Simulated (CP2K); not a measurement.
# SiN2H4 (Si(NH2)2), run twice

Wanted: a single-point energy of SiN2H4 (Si(NH2)2), GFN1-xTB.

Program for the calculation: CP2K 2026.2.

2 further runs of the same task are left out: 1 that didn't finish, 1 set aside as unsound or not needed.

## (1) The system as given

The species is SiN2H4 (7 atoms), meant as a singlet with charge 0. As SMILES, `N[Si]N`. Geometry: relaxed at GFN2-xTB. This is one conformer, not always the lowest.

Bond lengths: Si1–N2 1.717 Å, Si1–N5 1.717 Å, N2–H3 1.004 Å, N2–H4 1.011 Å, N5–H6 1.005 Å, N5–H7 1.012 Å. Angles: N2–Si1–N5 98.7°, Si1–N2–H3 122.8°, Si1–N2–H4 125.0°, Si1–N5–H6 122.9°, Si1–N5–H7 125.1°, H3–N2–H4 112.2°, H6–N5–H7 112.0°.

## (2) Try one

The input, molecule.pdb:

```
HETATM    1 Si   MOL A   1       0.010   0.881  -0.762  1.00  0.00          SI
HETATM    2 N    MOL A   1       1.304   0.016  -0.036  1.00  0.00           N
HETATM    3 H    MOL A   1       2.269   0.210  -0.236  1.00  0.00           H
HETATM    4 H    MOL A   1       1.196  -0.748   0.618  1.00  0.00           H
HETATM    5 N    MOL A   1      -1.302   0.054  -0.025  1.00  0.00           N
HETATM    6 H    MOL A   1      -2.263   0.292  -0.197  1.00  0.00           H
HETATM    7 H    MOL A   1      -1.213  -0.705   0.639  1.00  0.00           H
END
```

The input, job.inp:

```
&GLOBAL
  PROJECT_NAME job
  RUN_TYPE ENERGY
  PRINT_LEVEL MEDIUM
&END GLOBAL

&FORCE_EVAL
  METHOD Quickstep
  &DFT
    CHARGE 6
    MULTIPLICITY 1
    ! Quickstep
    &QS
      METHOD XTB
      EPS_DEFAULT 1.0E-10
      &XTB
        GFN_TYPE 1
        CHECK_ATOMIC_CHARGES F
      &END XTB
    &END QS
    ! isolated system
    &POISSON
      PERIODIC NONE
      POISSON_SOLVER ANALYTIC
    &END POISSON
    &SCF
      SCF_GUESS ATOMIC
      EPS_SCF 1.0E-06
      MAX_SCF 98
      &DIAGONALIZATION
        ALGORITHM STANDARD
      &END DIAGONALIZATION
      &MIXING
        METHOD BROYDEN_MIXING
        ALPHA 0.2
        NBUFFER 8
      &END MIXING
    &END SCF
    ! extra output
    &PRINT
      &MOMENTS
        PERIODIC F
        REFERENCE COM
        MAX_MOMENT 1
      &END MOMENTS
      &MO ON
        ENERGIES T
        OCCUPATION_NUMBERS T
        NDIGITS 6
        &EACH
          QS_SCF 0
        &END EACH
        ADD_LAST NUMERIC
      &END MO
      &HIRSHFELD OFF
      &END HIRSHFELD
    &END PRINT
  &END DFT
  &SUBSYS
    &CELL
      ABC [angstrom] 14.5 11.6 11.4
      PERIODIC NONE
    &END CELL
    &TOPOLOGY
      COORD_FILE_NAME molecule.pdb
      COORD_FILE_FORMAT PDB
      CONN_FILE_FORMAT OFF
      &CENTER_COORDINATES
      &END CENTER_COORDINATES
    &END TOPOLOGY
  &END SUBSYS
&END FORCE_EVAL
```

On the command line:

```sh
$ OMP_NUM_THREADS=1 cp2k.psmp -i job.inp -o job.out
```

The program printed:

```text
CP2K| version string:                                       CP2K version 2026.2
[...]
 GLOBAL| Method name                                                        CP2K
[...]
 GLOBAL| Run type                                                         ENERGY
[...]
                             - Atoms:                                          7
[...]
                             - Spherical basis functions:                     25
[...]
 Number of electrons:                                                         12
[...]
     1 NoMix/Diag. 0.20E+00    0.0     1.90773457        -2.5250966410 -2.53E+00
[...]
    55 Broy./Diag. 0.20E+00    0.0     0.00000068       -23.6899398760  2.16E-05
  *** SCF run converged in    55 steps ***
[...]
 TB_DIPOLE| Moment [Debye]         -0.59572120     -54.30269250      46.96547439
 TB_DIPOLE| Derivative [a.u.]       0.00000000       0.00000000       0.00000000
[...]
 ENERGY| Total FORCE_EVAL ( QS ) energy [hartree]            -23.689939875981509
[...]
```

It took 0.54 s on 1 thread of Arm Neoverse N1, shared host; peak memory 0.15 GiB.

## (3) Reading the log

The program ended normally, but the settings are unsound, so its numbers aren't properties of the molecule.

Cause: the charge typed isn't that of the species meant. To mend it: charge 0 in place of 6.

## (4) Second attempt

molecule.pdb is that of step 2.

The input, mol.inp:

```
&FORCE_EVAL
   METHOD QS
   &DFT
      CHARGE 0
      MULTIPLICITY 1
      # Quickstep
      &QS
         METHOD XTB
         EPS_DEFAULT 1.0E-10
         &XTB
            GFN_TYPE 1
            CHECK_ATOMIC_CHARGES F
         &END
      &END
      # no periodic images
      &POISSON
         PERIODIC NONE
         POISSON_SOLVER ANALYTIC
      &END
      # self-consistent field
      &SCF
         SCF_GUESS ATOMIC
         EPS_SCF 1.0E-06
         MAX_SCF 150
         &DIAGONALIZATION
            ALGORITHM STANDARD
         &END
         &MIXING
            METHOD BROYDEN_MIXING
            ALPHA 0.2
            NBUFFER 8
         &END
      &END
      &PRINT
         &MOMENTS
            PERIODIC F
            REFERENCE COM
            MAX_MOMENT 1
         &END
         &MO ON
            ENERGIES T
            OCCUPATION_NUMBERS T
            NDIGITS 6
            &EACH
               QS_SCF 0
            &END
            ADD_LAST NUMERIC
         &END
         &HIRSHFELD OFF
         &END
      &END
   &END
   &SUBSYS
      # box in angstrom
      &CELL
         ABC [angstrom] 14.5 11.6 11.4
         PERIODIC NONE
      &END
      &TOPOLOGY
         COORD_FILE_NAME molecule.pdb
         COORD_FILE_FORMAT PDB
         CONN_FILE_FORMAT OFF
         &CENTER_COORDINATES
         &END
      &END
   &END
&END

&GLOBAL
   PROJECT_NAME mol
   RUN_TYPE ENERGY
   PRINT_LEVEL MEDIUM
&END
```

On the command line:

```sh
$ OMP_NUM_THREADS=1 cp2k.psmp -i mol.inp > mol.out 2>&1
```

The program printed:

```text
CP2K| version string:                                       CP2K version 2026.2
[...]
 GLOBAL| Method name                                                        CP2K
[...]
 GLOBAL| Run type                                                         ENERGY
[...]
                             - Atoms:                                          7
[...]
                             - Spherical basis functions:                     25
[...]
 Number of electrons:                                                         18
[...]
     1 NoMix/Diag. 0.20E+00    0.0     0.39029386       -10.3720645495 -1.04E+01
[...]
    21 Broy./Diag. 0.20E+00    0.0     0.00000015       -10.4354659018  5.16E-07
  *** SCF run converged in    21 steps ***
[...]
 TB_DIPOLE| Moment [Debye]         -0.00421041      -0.10757766       0.09536400
 TB_DIPOLE| Derivative [a.u.]       0.00000000       0.00000000       0.00000000
[...]
 ENERGY| Total FORCE_EVAL ( QS ) energy [hartree]            -10.435465901782516
[...]
```

Wall time 0.5 s (1 thread of Arm Neoverse N1, shared host); peak memory 0.15 GiB.

## (5) Outcome

At GFN1-xTB:

```
                                 quantity         value
                             total energy  -10.43547 Eh
dipole moment (from atomic charges alone)        0.14 D
                              HOMO energy      -9.58 eV
                        dispersion energy  -4.60 kJ/mol
```

**Reading.** The dipole comes from point charges on the atoms alone, without atomic dipoles, so it is partial.
